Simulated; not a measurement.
Job for the program: R-CCSD(T)/def2-SVPD on CH6Si (SMILES C[SiH3]) with ghost functions, monomers drawn apart or pushed together.

Input:
```yaml
crystal:
  periodic: [false, false, false]
  atoms:
    - {symbol: C, position_ang: [0.57270194, 1.01716234, -0.10419243]}
    - {symbol: Si, position_ang: [-0.09874862, -0.69083929, 0.26969909]}
    - {symbol: H, position_ang: [0.46280381, 1.66526233, 0.76649329]}
    - {symbol: H, position_ang: [0.03743732, 1.47086142, -0.94034046]}
    - {symbol: H, position_ang: [1.63129649, 0.96992884, -0.36620816]}
    - {symbol: H, position_ang: [0.62640433, -1.30666247, 1.40877732]}
    - {symbol: H, position_ang: [0.04291789, -1.58702339, -0.90429972]}
    - {symbol: H, position_ang: [-1.53744245, -0.62673196, 0.62850508]}
basis:
  gaussian:
    orbitals: def2-SVPD
    ghost_atoms:
      - {symbol: Se, position_ang: [-1.12598553, 1.81393730, 5.32308262]}
      - {symbol: H, position_ang: [-0.30196103, 0.60065553, 5.22264224]}
      - {symbol: H, position_ang: [-2.19672081, 1.18514006, 4.53610977]}
magnetization: {spin_polarized: false}
correlation: {method: ccsd_t, electrons: outside_noble_gas}
scf: {lower_state_search: off}
```

The head of its log:

```
WARN dft: RAYON_NUM_THREADS=1 ignored (pool sized by the plan → 1); use --threads N
Functional definition: HF
these checks for a lower state are left out or cut short: stability, starts, cluster_reference, orbital_swaps, neighbouring_geometries, increment
integrals: 0.36 GiB planned
1300 factors; integrals over basis functions are off by at most 1.2e-3 eV
mean field: 0.32 GiB planned
mean field evaluation 1: about -8983.1781 eV, gradient 2.1e1 eV
mean field evaluation 2: about -8983.1788 eV, gradient 2.1e1 eV
mean field evaluation 4: about -8984.5310 eV, gradient 2.1e0 eV
mean field evaluation 8: about -8984.5507 eV, gradient 3.0e-4 eV
mean field -8984.55069687 eV, -330.1761481628 hartree, gradient 1.3e-6 eV, S^2 0.000000; 0 other end points of the search recorded, 0 dependent functions left out
6 core orbitals not correlated
reference -8984.55069687 eV, -330.1761481628 hartree; 7, 7 occupied and 136, 136 virtual orbitals, 1300 factors
```

### Question
Predict the final total energy.

### Answer
-330.4968 hartree (reference determinant -330.1761, T1 diagnostic 0.010).
